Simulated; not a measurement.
Basis-set extrapolation for `[CH]=CCF` radical (PBE0-D4/def2-TZVP geometry, frozen core). Multiplicity 2, UHF reference.

|  | def2-TZVPP | def2-QZVPP |
| --- | --- | --- |
| HF | -215.367572 | -215.377092 |
| MP2 correlation | -0.692697 | -0.747056 |
| CCSD(T) correlation | -0.760424 | -0.810820 |

Energies in hartree. Use E(X) = E(∞) + A·exp(−7.88·√X) for Hartree–Fock and E(X) = E(∞) + B·X^(−2.97) for correlation, with X = 3 and 4.

**Question.** What is the CCSD(T) energy at the basis-set limit?

**Answer.** HF limit: -215.377092 + (-0.009520) × 0.13774 = -215.37840. Correlation limit: -0.810820 + (-0.050396) × 0.74074 = -0.84815. Total: -216.22655 hartree, 2.68 eV below CCSD(T)/def2-TZVPP.

The UHF reference is spin-contaminated (⟨S²⟩ = 0.93, T1 = 0.029).

Wall times of runs on this molecule (8 atoms): PBE0-D4/def2-TZVPP single point, 4.6 s; PBE0-D4/def2-TZVP relaxation, 39 s. They ran on 2 threads of AMD EPYC 7R13. The hosts were shared with other jobs. The program was a development build.
